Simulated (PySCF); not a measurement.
**Complexes of water**

Gas-phase complexes of water, each in one structure from a short search with a few starts, optimised by PBE0-D3(BJ)/def2-SVPD or PBE0-D3(BJ)/def2-TZVPD; other ways of binding may lie lower. Energies in kcal/mol, PBE0-D3(BJ)/def2-TZVPD, counterpoise-corrected (PySCF): interaction is complex less parts frozen as they stand in it, binding adds what it costs to deform them. Contacts are written partner···water; electrostatic, Pauli and orbital are terms of the uncorrected same energy, whose rest is dispersion or correlation.

2 other partners are left out, for which the search missed the form known or expected to bind best.

Frequency runs check only 5 of the 7 structures; an imaginary mode is left, so that the point isn't a minimum, in the complex with gallane (87i cm⁻¹), the complex with fluoroform (19i cm⁻¹), the complex with phosphorus trifluoride (20i cm⁻¹).

Task: Order these partners of water by binding energy, strongest first: phosphorus trifluoride, fluorosilane, gallane, acetonitrile, fluoroform, hydrogen bromide, ammonia.

Result: gallane (-13.6), ammonia (-7.1), hydrogen bromide (-5.4), acetonitrile (-4.8), fluorosilane (-4.1), fluoroform (-3.4), phosphorus trifluoride (-3.1).
```json
{"partner": "gallane", "contact": "Ga···O", "distance (Å)": "2.20", "binding": "-13.6", "interaction": "-15.4", "electrostatic": "-32.6", "Pauli": "33.7", "orbital": "-15.9"}
{"partner": "ammonia", "contact": "N···H", "distance (Å)": "1.93", "binding": "-7.1", "interaction": "-7.3", "electrostatic": "-12.2", "Pauli": "10.8", "orbital": "-5.6"}
{"partner": "hydrogen bromide", "contact": "H···O", "distance (Å)": "1.85", "binding": "-5.4", "interaction": "-5.6", "electrostatic": "-10.8", "Pauli": "12.3", "orbital": "-6.7"}
{"partner": "acetonitrile", "contact": "N···H", "distance (Å)": "2.39", "binding": "-4.8", "interaction": "-4.9", "electrostatic": "-5.8", "Pauli": "3.4", "orbital": "-1.8"}
{"partner": "fluorosilane", "contact": "Si···O", "distance (Å)": "2.71", "binding": "-4.1", "interaction": "-4.6", "electrostatic": "-9.2", "Pauli": "9.8", "orbital": "-4.4"}
{"partner": "fluoroform", "contact": "H···O", "distance (Å)": "2.16", "binding": "-3.4", "interaction": "-3.5", "electrostatic": "-5.1", "Pauli": "3.6", "orbital": "-1.6"}
{"partner": "phosphorus trifluoride", "contact": "P···O", "distance (Å)": "2.78", "binding": "-3.1", "interaction": "-3.9", "electrostatic": "-8.6", "Pauli": "9.1", "orbital": "-3.7"}
```

Time and hardware: 12 timed runs behind this (inputs of 5 to 9 atoms) needed 5.5 s to 5.4 min of wall time each (median 18 s), on one thread of various AMD EPYC, Arm Neoverse and Intel Xeon processors. The hosts were shared with other jobs, which can slow a run.
